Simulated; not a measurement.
fcc Ni, treated with PBE (plane waves, PAW).

A relaxed, unreconstructed slab of the (100) face has 8 atoms, two equal faces of 6.196 Å² each and an energy of -46716.0455 eV. A bulk cell of 2 atoms with the same orientation and in-plane k mesh has -11679.4466 eV. Energies are extrapolated to zero smearing.

Settings: plane-wave cutoff 500 eV, 22×22×1 k mesh (along the axes of the cell as run), Fermi–Dirac smearing 0.1 eV, spin-polarised with parallel moments, scalar-relativistic PAW data made under PBE.

Worked out: γ = (E_slab − N E_bulk per atom)/2A = [-46716.0455 − 8 × (-11679.4466/2)]/(2 × 6.196) = 0.1405 eV/Å². With 16.022 J/m² per eV/Å² this is 2.25 J/m², or 0.87 eV per surface cell and face.

Note: a magnet's gap depends somewhat on the PAW data.
